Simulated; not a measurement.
**The pair CH₄O···CO: a pair, distance and angle**

Aim: map the energy of the pair CH₄O···CO over two coordinates, and find its wells, ridges and stiffness.

Method: RKS PBE0-D4/def2-SVPD; program: unnamed code.

## 1. The system as given

8 atoms, charge 0, spin multiplicity 1.

Atoms are counted from 1 here; the program's logs count them from 0.

Bond lengths: C1–O2 1.424 Å, C1–H3 1.106 Å, C1–H4 1.113 Å, C1–H5 1.113 Å, O2–H6 0.971 Å, C7–O8 1.142 Å. Angles: O2–C1–H3 106.6°, O2–C1–H4 112.3°, O2–C1–H5 112.3°, H3–C1–H4 108.3°, H3–C1–H5 108.3°, H4–C1–H5 108.9°, C1–O2–H6 109.1°.

As a file:

```xyz
8
C2H4O2
C    -0.4931   -0.1581   -0.9465
O     0.7595    0.1363   -0.3364
H    -1.2341   -0.2270   -0.1291
H    -0.4800   -1.1292   -1.4890
H    -0.8189    0.6419   -1.6476
H     1.4407    0.2033   -1.0252
C    -0.0761    0.1554    2.5137
O     0.9021    0.3774    3.0602
```

This geometry comes from a loose relaxation at PBE in a small basis, which is not shown.

## 2. The minimum at this level

Input file input.yaml:

```yaml
crystal:
  periodic: [false, false, false]
  atoms:
    - { symbol: C, position_ang: [-0.493057, -0.158054, -0.946512] }
    - { symbol: O, position_ang: [0.759466, 0.136349, -0.336442] }
    - { symbol: H, position_ang: [-1.23411, -0.227036, -0.129061] }
    - { symbol: H, position_ang: [-0.480042, -1.129211, -1.48905] }
    - { symbol: H, position_ang: [-0.818939, 0.641895, -1.647632] }
    - { symbol: H, position_ang: [1.440673, 0.203293, -1.025209] }
    - { symbol: C, position_ang: [-0.076056, 0.155355, 2.513718] }
    - { symbol: O, position_ang: [0.902066, 0.37741, 3.060188] }
basis:
  gaussian: { orbitals: def2-SVPD }
hamiltonian:
  xc: pbe0
  dispersion: d4
output:
  forces: true
relax:
  f_tol: 0.003
  max_steps: 120
```

Run with:

```sh
$ dft run input.yaml --threads 1 --pin off --max-ram 2560MiB --backend cpu --events-out ev --progress --plain --runs-dir out
```

Log (excerpt; [...] marks lines left out):

```text
Warning: RAYON_NUM_THREADS=1 ignored (pool sized by the plan → 1); use --threads N
[...]
Functional definition: PBE0
[...]
964 factors; their error is unknown
[...]
mean field -6220.98994898 eV, -228.6171638867 hartree, gradient 3.8e-5 eV, S^2 0.000000; 0 other end points of the search recorded, 0 dependent functions left out
[...]
reference -6220.98998404 eV, -228.6171651751 hartree; 16, 16 occupied and 102, 102 virtual orbitals, 964 factors
relax step   1: F+E_penalty+E_count = -6221.05810830 eV  Δ(F+E_penalty+E_count) = +0.000e0 eV  max|allowed force component| = 1.417e0 eV/Å  Δτ_max = 0.0000 Å  (26 SCF iters, accepted)
[...]
relax step   6: F+E_penalty+E_count = -6221.08190019 eV  Δ(F+E_penalty+E_count) = -6.727e-5 eV  max|allowed force component| = 1.558e-2 eV/Å  Δτ_max = 0.0105 Å  (30 SCF iters, accepted)
[...]
relax step   7: F+E_penalty+E_count = -6221.08190501 eV  Δ(F+E_penalty+E_count) = -4.828e-6 eV  max|allowed force component| = 2.547e-3 eV/Å  Δτ_max = 0.0015 Å  (24 SCF iters, accepted)
964 factors; their error is unknown
[...]
mean field -6221.01385999 eV, -228.6180425998 hartree, gradient 1.9e-5 eV, S^2 0.000000; 1 other end points of the search recorded, 0 dependent functions left out
[...]
reference -6221.01389489 eV, -228.6180438824 hartree; 16, 16 occupied and 102, 102 virtual orbitals, 964 factors
Total energy: -6221.08193992 eV, -228.6205444911 hartree
Atom 0 at    -0.490522    -0.158562    -0.948858 Å, force    -0.002229    -0.000300     0.000548 eV/Å
Atom 1 at     0.744104     0.128701    -0.338356 Å, force    -0.000856    -0.000880    -0.001931 eV/Å
Atom 2 at    -1.235977    -0.233417    -0.146905 Å, force     0.000185     0.000006     0.001115 eV/Å
Atom 3 at    -0.474029    -1.118073    -1.493973 Å, force     0.000241    -0.000389    -0.000486 eV/Å
Atom 4 at    -0.809562     0.638764    -1.642087 Å, force     0.000185     0.000533    -0.000438 eV/Å
Atom 5 at     1.427224     0.202010    -1.008041 Å, force     0.002547     0.000869     0.001161 eV/Å
Atom 6 at    -0.071835     0.161965     2.533174 Å, force     0.001400     0.000402     0.000997 eV/Å
Atom 7 at     0.910598     0.378614     3.045047 Å, force    -0.001473    -0.000241    -0.000965 eV/Å
Dipole moment:    -0.007565    -0.032276    -0.369554 e Å
```

Wall time 24 s (1 thread of Arm Neoverse V1, shared host); peak memory 0.2 GiB.

Relaxation path:

| step | energy from step 1 (eV) | largest force component (eV/Å) |
| --- | --- | --- |
| 1 | 0.0000 | 1.4172 |
| 2 | -0.0223 | 0.2380 |
| 3 | -0.0235 | 0.0977 |
| 4 | -0.0235 | 0.0647 |
| 5 | -0.0237 | 0.0328 |
| 6 | -0.0238 | 0.0156 |
| 7 | -0.0238 | 0.0025 |

Close pairs (by a distance rule), those that changed most:

| bond | before (Å) | after (Å) | change (Å) |
| --- | --- | --- | --- |
| C1–O2 | 1.424 | 1.407 | -0.017 |
| C7–O8 | 1.142 | 1.129 | -0.013 |
| O2–H6 | 0.971 | 0.959 | -0.012 |
| C1–H5 | 1.113 | 1.104 | -0.009 |
| C1–H4 | 1.113 | 1.104 | -0.009 |
| C1–H3 | 1.106 | 1.097 | -0.008 |

## 3. Reference: CH₄O by itself, as typed

Input file input.yaml:

```yaml
crystal:
  periodic: [false, false, false]
  atoms:
    - { symbol: C, position_ang: [-0.490522, -0.158562, -0.948858] }
    - { symbol: O, position_ang: [0.744104, 0.128701, -0.338356] }
    - { symbol: H, position_ang: [-1.235977, -0.233417, -0.146905] }
    - { symbol: H, position_ang: [-0.474029, -1.118073, -1.493973] }
    - { symbol: H, position_ang: [-0.809562, 0.638764, -1.642087] }
    - { symbol: H, position_ang: [1.427224, 0.20201, -1.008041] }
basis:
  gaussian: { orbitals: def2-SVPD }
hamiltonian:
  xc: pbe0
  dispersion: d4
output:
  forces: true
```

Run with:

```sh
$ dft run input.yaml --threads 1 --pin off --max-ram 2560MiB --backend cpu --events-out ev --progress --plain --runs-dir out
```

Log (excerpt; [...] marks lines left out):

```text
Warning: RAYON_NUM_THREADS=1 ignored (pool sized by the plan → 1); use --threads N
[...]
[... 1 set-up line as earlier in the session ...]
[...]
610 factors; their error is unknown
[...]
mean field -3143.29091832 eV, -115.5138106493 hartree, gradient 9.6e-6 eV, S^2 0.000000; 0 other end points of the search recorded, 0 dependent functions left out
[...]
reference -3143.29094287 eV, -115.5138115513 hartree; 9, 9 occupied and 66, 66 virtual orbitals, 610 factors
Total energy: -3143.32452146 eV, -115.5150455417 hartree
Atom 0 at    -0.490522    -0.158562    -0.948858 Å, force     0.080527     0.017152     0.027857 eV/Å
Atom 1 at     0.744104     0.128701    -0.338356 Å, force    -0.033858    -0.006049     0.006396 eV/Å
Atom 2 at    -1.235977    -0.233417    -0.146905 Å, force    -0.014528    -0.003011    -0.007806 eV/Å
Atom 3 at    -0.474029    -1.118073    -1.493973 Å, force    -0.013810    -0.008033    -0.005304 eV/Å
Atom 4 at    -0.809562     0.638764    -1.642087 Å, force    -0.015833     0.001539    -0.005924 eV/Å
Atom 5 at     1.427224     0.202010    -1.008041 Å, force    -0.002498    -0.001598    -0.015220 eV/Å
Dipole moment:    -0.038336    -0.036202    -0.339612 e Å
```

Wall time 1.1 s (1 thread of Arm Neoverse V1, shared host); peak memory 0.1 GiB.

## 4. Reference: CO by itself, as typed

Input file input.yaml:

```yaml
crystal:
  periodic: [false, false, false]
  atoms:
    - { symbol: C, position_ang: [-0.071835, 0.161965, 2.533174] }
    - { symbol: O, position_ang: [0.910598, 0.378614, 3.045047] }
basis:
  gaussian: { orbitals: def2-SVPD }
hamiltonian:
  xc: pbe0
  dispersion: d4
output:
  forces: true
```

Run with:

```sh
$ dft run input.yaml --threads 1 --pin off --max-ram 2560MiB --backend cpu --events-out ev --progress --plain --runs-dir out
```

Log (excerpt; [...] marks lines left out):

```text
Warning: RAYON_NUM_THREADS=1 ignored (pool sized by the plan → 1); use --threads N
[...]
[... 1 set-up line as earlier in the session ...]
[...]
354 factors; their error is unknown
[...]
mean field -3077.67107086 eV, -113.1023257339 hartree, gradient 7.1e-5 eV, S^2 0.000000; 0 other end points of the search recorded, 0 dependent functions left out
[...]
reference -3077.67109573 eV, -113.1023266479 hartree; 7, 7 occupied and 36, 36 virtual orbitals, 354 factors
Total energy: -3077.67969493 eV, -113.1026426625 hartree
Atom 0 at    -0.071835     0.161965     2.533174 Å, force     0.019740     0.004353     0.010285 eV/Å
Atom 1 at     0.910598     0.378614     3.045047 Å, force    -0.019740    -0.004353    -0.010285 eV/Å
Dipole moment:     0.022778     0.005023     0.011868 e Å
```

It took 0.35 s on 1 thread of Arm Neoverse V1, shared host; peak memory 0.072 GiB.

## 5. Plan of the scan

The axes are (1) distance O2···C7: 15 values from 2.508 to 5.108 Å; (2) turn of C7, O8 about O2: 15 values from −120.0 °.

Nothing else is relaxed (both partners rigid). Energies count from the two partners far apart, frozen as in the relaxed pair, each in its own basis (no counterpoise correction). Points are written as (first, second).

Below, 3 of the grid's runs; all are launched alike.

## 6. The run at (4.131 Å, 68.6°)

Input file input.yaml:

```yaml
crystal:
  periodic: [false, false, false]
  atoms:
    - { symbol: C, position_ang: [-0.490522, -0.158562, -0.948858] }
    - { symbol: O, position_ang: [0.744104, 0.128701, -0.338356] }
    - { symbol: H, position_ang: [-1.235977, -0.233417, -0.146905] }
    - { symbol: H, position_ang: [-0.474029, -1.118073, -1.493973] }
    - { symbol: H, position_ang: [-0.809562, 0.638764, -1.642087] }
    - { symbol: H, position_ang: [1.427224, 0.20201, -1.008041] }
    - { symbol: C, position_ang: [3.954622, 0.932684, 2.133757] }
    - { symbol: O, position_ang: [4.79487, 1.035722, 1.387104] }
basis:
  gaussian: { orbitals: def2-SVPD }
hamiltonian:
  xc: pbe0
  dispersion: d4
output:
  forces: true
```

Run with:

```sh
$ dft run input.yaml --threads 1 --pin off --max-ram 2560MiB --backend cpu --events-out ev --progress --plain --runs-dir out
```

Log (excerpt; [...] marks lines left out):

```text
Warning: RAYON_NUM_THREADS=1 ignored (pool sized by the plan → 1); use --threads N
[...]
[... 1 set-up line as earlier in the session ...]
[...]
964 factors; their error is unknown
[...]
mean field -6220.96869960 eV, -228.6163829862 hartree, gradient 3.8e-5 eV, S^2 0.000000; 0 other end points of the search recorded, 0 dependent functions left out
[...]
reference -6220.96873752 eV, -228.6163843798 hartree; 16, 16 occupied and 102, 102 virtual orbitals, 964 factors
Total energy: -6221.01674634 eV, -228.6181486713 hartree
Atom 0 at    -0.490522    -0.158562    -0.948858 Å, force     0.065461     0.014046     0.025796 eV/Å
Atom 1 at     0.744104     0.128701    -0.338356 Å, force    -0.000481     0.001068     0.015768 eV/Å
Atom 2 at    -1.235977    -0.233417    -0.146905 Å, force    -0.012082    -0.002534    -0.007605 eV/Å
Atom 3 at    -0.474029    -1.118073    -1.493973 Å, force    -0.011149    -0.005323    -0.003968 eV/Å
Atom 4 at    -0.809562     0.638764    -1.642087 Å, force    -0.012402     0.000278    -0.004278 eV/Å
Atom 5 at     1.427224     0.202010    -1.008041 Å, force    -0.009974    -0.003823    -0.025377 eV/Å
Atom 6 at     3.954622     0.932684     2.133757 Å, force    -0.036765    -0.003033     0.051681 eV/Å
Atom 7 at     4.794870     1.035722     1.387104 Å, force     0.017391    -0.000680    -0.052016 eV/Å
Dipole moment:    -0.037361    -0.037136    -0.354789 e Å
```

Run time: 2.8 s. Hardware: 1 thread of Arm Neoverse V1, shared host; peak memory 0.18 GiB.

That is −1.2 kJ/mol from the zero.

## 7. Grid point (2.958 Å, 0.0°)

Edit input.yaml of step 6 so:

```diff
@@ -9,4 +9,4 @@
     - { symbol: H, position_ang: [1.427224, 0.20201, -1.008041] }
-    - { symbol: C, position_ang: [3.954622, 0.932684, 2.133757] }
-    - { symbol: O, position_ang: [4.79487, 1.035722, 1.387104] }
+    - { symbol: C, position_ang: [-0.064349, 0.161659, 2.506829] }
+    - { symbol: O, position_ang: [0.918084, 0.378309, 3.018702] }
 basis:
```

Run with:

```sh
$ dft run input.yaml --threads 1 --pin off --max-ram 2560MiB --backend cpu --events-out ev --progress --plain --runs-dir out
```

Log (excerpt; [...] marks lines left out):

```text
Warning: RAYON_NUM_THREADS=1 ignored (pool sized by the plan → 1); use --threads N
[...]
[... 1 set-up line as earlier in the session ...]
[...]
964 factors; their error is unknown
[...]
mean field -6221.01325710 eV, -228.6180204443 hartree, gradient 3.6e-5 eV, S^2 0.000000; 0 other end points of the search recorded, 0 dependent functions left out
[...]
reference -6221.01329193 eV, -228.6180217241 hartree; 16, 16 occupied and 102, 102 virtual orbitals, 964 factors
Total energy: -6221.08182617 eV, -228.6205403112 hartree
Atom 0 at    -0.490522    -0.158562    -0.948858 Å, force    -0.005253    -0.001086    -0.002265 eV/Å
Atom 1 at     0.744104     0.128701    -0.338356 Å, force     0.000046    -0.001086    -0.007534 eV/Å
Atom 2 at    -1.235977    -0.233417    -0.146905 Å, force     0.000867     0.000074     0.000485 eV/Å
Atom 3 at    -0.474029    -1.118073    -1.493973 Å, force     0.000863    -0.000042    -0.000272 eV/Å
Atom 4 at    -0.809562     0.638764    -1.642087 Å, force     0.000898     0.000505    -0.000208 eV/Å
Atom 5 at     1.427224     0.202010    -1.008041 Å, force     0.003084     0.000980     0.001221 eV/Å
Atom 6 at    -0.064349     0.161659     2.506829 Å, force    -0.001630     0.000216     0.006658 eV/Å
Atom 7 at     0.918084     0.378309     3.018702 Å, force     0.001124     0.000438     0.001916 eV/Å
Dipole moment:    -0.007328    -0.032338    -0.371204 e Å
```

Wall time 2.9 s (1 thread of Arm Neoverse V1, shared host); peak memory 0.19 GiB.

That is −7 kJ/mol from the zero.

## 8. The run at (5.108 Å, 34.3°)

Edit input.yaml of step 7 so:

```diff
@@ -9,4 +9,4 @@
     - { symbol: H, position_ang: [1.427224, 0.20201, -1.008041] }
-    - { symbol: C, position_ang: [-0.064349, 0.161659, 2.506829] }
-    - { symbol: O, position_ang: [0.918084, 0.378309, 3.018702] }
+    - { symbol: C, position_ang: [2.302015, 0.764809, 4.4845] }
+    - { symbol: O, position_ang: [3.404485, 0.960829, 4.342151] }
 basis:
```

Run with:

```sh
$ dft run input.yaml --threads 1 --pin off --max-ram 2560MiB --backend cpu --events-out ev --progress --plain --runs-dir out
```

Log (excerpt; [...] marks lines left out):

```text
Warning: RAYON_NUM_THREADS=1 ignored (pool sized by the plan → 1); use --threads N
[...]
[... 1 set-up line as earlier in the session ...]
[...]
964 factors; their error is unknown
[...]
mean field -6220.96839378 eV, -228.6163717477 hartree, gradient 3.5e-5 eV, S^2 0.000000; 0 other end points of the search recorded, 0 dependent functions left out
[...]
reference -6220.96843397 eV, -228.6163732246 hartree; 16, 16 occupied and 102, 102 virtual orbitals, 964 factors
Total energy: -6221.01167465 eV, -228.6179622904 hartree
Atom 0 at    -0.490522    -0.158562    -0.948858 Å, force     0.070971     0.015252     0.027392 eV/Å
Atom 1 at     0.744104     0.128701    -0.338356 Å, force    -0.021403    -0.003252     0.013430 eV/Å
Atom 2 at    -1.235977    -0.233417    -0.146905 Å, force    -0.013247    -0.002770    -0.007730 eV/Å
Atom 3 at    -0.474029    -1.118073    -1.493973 Å, force    -0.012527    -0.006567    -0.004813 eV/Å
Atom 4 at    -0.809562     0.638764    -1.642087 Å, force    -0.014120     0.000779    -0.005261 eV/Å
Atom 5 at     1.427224     0.202010    -1.008041 Å, force    -0.004140    -0.001904    -0.015883 eV/Å
Atom 6 at     2.302015     0.764809     4.484500 Å, force    -0.001041    -0.000064     0.001764 eV/Å
Atom 7 at     3.404485     0.960829     4.342151 Å, force    -0.004492    -0.001474    -0.008899 eV/Å
Dipole moment:    -0.019593    -0.033469    -0.350825 e Å
```

Wall time 2.7 s (1 thread of Arm Neoverse V1, shared host); peak memory 0.18 GiB.

That is −0.7 kJ/mol from the zero.

## 9. Energy over the grid

222 points were computed, and 3 have no value (skipped by design, atoms too close, or no result). Energies in kJ/mol, from the two partners far apart, frozen as in the relaxed pair, each in its own basis (no counterpoise correction):

```tsv
turn of C7, O8 about O2 (°) ↓, distance O2···C7 (Å) →	2.508	2.572	2.678	2.809	2.958	3.123	3.302	3.493	3.695	3.908	4.131	4.363	4.603	4.851	5.108
120.0	40	32	21	13	7	3	1	0	0	0	0	0	0	0	0
102.9	24	19	12	7	3	1	0	−1	−1	−1	0	0	0	0	0
85.7	12	9	5	2	0	−1	−2	−2	−1	−1	−1	−1	0	0	0
68.6	6	3	1	−1	−2	−3	−3	−2	−2	−2	−1	−1	−1	0	0
51.4	3	1	−2	−3	−4	−4	−4	−3	−3	−2	−2	−1	−1	−1	−1
34.3	1	−1	−3	−5	−5	−5	−5	−4	−3	−3	−2	−2	−1	−1	−1
17.1	−1	−3	−5	−6	−7	−6	−6	−5	−4	−3	−2	−2	−1	−1	−1
0.0	−1	−3	−5	−7	−7	−7	−7	−6	−5	−4	−3	−2	−2	−1	−1
−17.1	20	15	8	2	−2	−5	−6	−6	−5	−4	−4	−3	−2	−2	−1
−34.3	153	129	97	66	40	22	10	3	−1	−3	−4	−3	−3	−2	−2
−51.4	752	633	471	325	212	130	75	40	19	7	1	−2	−2	−2	−2
−68.6	–	–	–	933	544	318	183	101	52	24	9	2	−1	−2	−2
−85.7	1516	1271	977	730	525	352	216	122	62	28	10	1	−2	−3	−3
−102.9	1778	1518	1197	883	601	379	221	119	59	26	8	0	−3	−3	−3
−120.0	1387	1196	936	686	474	305	182	101	51	23	8	1	−2	−3	−3
```

The largest force on an atom (eV/Å) at each point:

```tsv
turn of C7, O8 about O2 (°) ↓, distance O2···C7 (Å) →	2.508	2.572	2.678	2.809	2.958	3.123	3.302	3.493	3.695	3.908	4.131	4.363	4.603	4.851	5.108
120.0	1.3	1.1	0.7	0.5	0.3	0.2	0.1	0.1	0.1	0.1	0.1	0.1	0.1	0.1	0.1
102.9	1.1	0.9	0.7	0.5	0.3	0.2	0.2	0.1	0.1	0.1	0.1	0.1	0.1	0.1	0.1
85.7	0.9	0.8	0.6	0.4	0.3	0.2	0.2	0.1	0.1	0.1	0.1	0.1	0.1	0.1	0.1
68.6	0.8	0.7	0.5	0.4	0.3	0.2	0.2	0.1	0.1	0.1	0.1	0.1	0.1	0.1	0.1
51.4	0.7	0.6	0.5	0.3	0.3	0.2	0.2	0.1	0.1	0.1	0.1	0.1	0.1	0.1	0.1
34.3	0.6	0.5	0.4	0.3	0.2	0.1	0.1	0.1	0.1	0.1	0.1	0.1	0.1	0.1	0.1
17.1	0.4	0.3	0.2	0.2	0.1	0.1	0.1	0.1	0.1	0.1	0.1	0.1	0.1	0.1	0.1
0.0	0.3	0.2	0.1	0.1	0.0	0.0	0.0	0.0	0.1	0.1	0.1	0.1	0.1	0.1	0.1
−17.1	1.2	1.0	0.7	0.5	0.3	0.2	0.1	0.1	0.1	0.1	0.1	0.1	0.1	0.1	0.1
−34.3	5.6	4.9	3.8	2.8	1.9	1.2	0.7	0.4	0.2	0.1	0.1	0.1	0.1	0.1	0.1
−51.4	27.2	22.7	16.7	11.4	7.4	4.7	2.8	1.6	0.9	0.4	0.2	0.1	0.1	0.1	0.1
−68.6	–	–	–	36.7	19.1	10.1	5.6	3.1	1.7	0.9	0.4	0.2	0.1	0.1	0.1
−85.7	39.6	30.7	20.4	13.8	9.7	6.1	4.3	2.7	1.6	0.9	0.4	0.2	0.1	0.1	0.1
−102.9	46.4	35.4	24.1	16.9	12.5	8.7	5.6	3.4	1.9	1.0	0.5	0.3	0.2	0.1	0.1
−120.0	29.1	25.8	20.5	14.7	9.6	5.8	3.9	2.5	1.4	0.8	0.5	0.3	0.2	0.1	0.1
```

## 10. Results

| quantity | value |
| --- | --- |
| lowest point | (2.958 Å, 0.0°), −7 kJ/mol |
| highest computed point (blank points may lie higher) | (2.508 Å, −102.9°), 1786 kJ/mol above the lowest |
| largest force on an atom (eV/Å) | 0.0 at (2.958 Å, 0.0°) to 46.4 at (2.508 Å, −102.9°); 0.0 at the lowest point |
| time for the whole task | 13 min on 1 thread, shared host |

In words: The lowest computed point is at (2.958 Å, 0.0°), −7 kJ/mol from the two partners far apart, frozen as in the relaxed pair, each in its own basis (no counterpoise correction). The grid is coarse, so the lowest point of the scanned range may lie between grid points; coordinates that were held can hide deeper minima. The highest computed point, (2.508 Å, −102.9°), lies 1786 kJ/mol above the lowest. Between some neighbouring points the energy changes steeply, from close contacts of the rigid frames or a change of state; the map doesn't tell which. No counterpoise correction was made, so wells between separate parts tend to come out somewhat too deep.
